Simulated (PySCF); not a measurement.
**A survey of 15N NMR shifts**

Calculated, not measured (PySCF 2.14.0 with density-fitted response routines): NMR shieldings at PBE0/pcSseg-1/GIAO, structure optimised with GFN2-xTB. One conformer, no solvent model, non-relativistic Hamiltonian, fast rotation and ring inversion assumed for equivalent nuclei.

Shieldings were converted by a linear fit to measured shifts: 15N (scatter 6.3 ppm rms vs CH3NO2, solution or neat liquid). A few per cent of atoms miss by over 2 rms, more outside the fitted compound classes.

Question: Give the 15N shifts of `CC/C=N/N=C\C(F)(F)F`, `CNC(=O)CC=O`.

Answer: 
```tsv
compound	environment	δ (ppm)
[CH3:1][CH2:2]/[CH:3]=[N:4]/[N:5]=[CH:6]\[C:7]([F:8])([F:9])[F:10]	N5: imine nitrogen	-34.8
[CH3:1][CH2:2]/[CH:3]=[N:4]/[N:5]=[CH:6]\[C:7]([F:8])([F:9])[F:10]	N4: imine nitrogen	-50.4
CNC(=O)CC=O	amide-type nitrogen	-284.8
```

Question: Match the shifts -52.2, -98.8, -298.3 ppm to `C=CC#N`, `[H]/N=C\CCC(=O)O`, `NC(=O)C1COC1`.

Answer: -52.2: [H]/N=C\CCC(=O)O (imine nitrogen); -98.8: C=CC#N (nitrile nitrogen); -298.3: NC(=O)C1COC1 (amide-type nitrogen).

Time and hardware: 5 timed runs behind this (PBE0/pcSseg-1 NMR shielding; inputs of 7 to 17 atoms) took 3.4 to 37 s of wall time each (median 18 s), on one thread of various Arm Neoverse processors (where recorded). Some hosts were shared with other jobs, which can slow a run.
